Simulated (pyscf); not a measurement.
# Four-centre exchange: `[NH]=[SiH][Cl]` + `[FH]` -> `[NH]=[SiH][Cl]` + `[FH]`

Gas phase, singlet surface, charge 0. Bonds broken: N1–H4, F6–H7. Bonds formed: N1–H7, H4–F6. Optimised with ωB97X-D3(BJ)/def2-SVP in PySCF. MP2 and CC: frozen core, UHF for open shells. ΔMP2 is the change of the MP2 total energy from the triple- to the quadruple-zeta basis.

Transition state (Å):

```xyz
7

N     -0.7379    -0.3876    -0.0771
Si     0.5658     0.1232    -0.8195
Cl     1.8649     1.4420    -0.0120
H     -1.3945    -0.3508     0.8570
H      0.9923    -0.2871    -2.1661
F     -2.5516    -1.1237     0.9035
H     -1.6483    -1.0638    -0.1698
```

One imaginary mode, 1707i cm⁻¹; descent along it reached the two sides named, in the forms told below.

| bond | change | reactant side (Å) | saddle | product side |
|---|---|---|---|---|
| N1–H4 | breaks | 1.015 | 1.142 | 1.709 |
| F6–H7 | breaks | 0.952 | 1.404 | 3.4 |
| N1–H7 | forms | 1.710 | 1.138 | 1.017 |
| H4–F6 | forms | 3.5 | 1.392 | 0.949 |

Electronic energies relative to the separated reactants (eV):

```
level                             barrier  reaction energy  reverse barrier
--------------------------------  -------  ---------------  ---------------
ωB97X-D3(BJ)/def2-TZVP               1.31             0.00             1.31
PBE/def2-TZVP                        1.01             0.00             1.01
r²SCAN/def2-TZVP                     1.13             0.00             1.13
B3LYP-D3(BJ)/def2-TZVP               1.22             0.00             1.22
PBE0-D3(BJ)/def2-TZVP                1.19             0.00             1.19
M06-2X/def2-TZVP                     1.35             0.00             1.35
ωB97M-D3(BJ)/def2-TZVP               1.31             0.00             1.31
HF/def2-TZVP                         1.96             0.00             1.96
MP2/def2-QZVPP                       1.43             0.00             1.43
CCSD/def2-TZVPP                      1.61             0.00             1.61
CCSD(T)/def2-TZVPP                   1.53             0.00             1.53
CCSD(T)/def2-TZVPP + ΔMP2(QZVPP)     1.49             0.00             1.49
```

With CCSD(T)/def2-TZVPP + ΔMP2(QZVPP) energies and thermal terms (ideal gas, 1 atm, RRHO with modes under 100 cm⁻¹ raised to 100, one conformer, R ln 2 for chiral ones without a mode under 150 cm⁻¹), in eV:

```csv
T (K),ΔH‡,ΔG‡,ΔH,ΔG
298,1.41,1.81,0.00,0.00
600,1.39,2.23,0.00,0.00
900,1.39,2.65,0.00,0.00
1200,1.41,3.07,0.00,0.00
```

On the reactant side the descent ends in a bound adduct, 0.56 eV under the separated species and 1.88 eV under the saddle at ωB97X-D3(BJ)/def2-TZVP. On the product side the descent ends in a bound adduct, 0.48 eV under the separated species and 1.79 eV under the saddle at ωB97X-D3(BJ)/def2-TZVP. The same reactants have a lower exit, to HN=SiH–F + HCl (barrier +0.26 eV at ωB97M-D3(BJ), against +1.31 eV here). HN=SiH–Cl lies 1.14 eV over its isomer H₂N–Si:–Cl [singlet] (electronic energy, ωB97M-D3(BJ)). This is the saddle that the search found; another between the same sides may lie lower. The CCSD(T) − MP2 part came from the unnamed code, without density fitting, on the same reference.
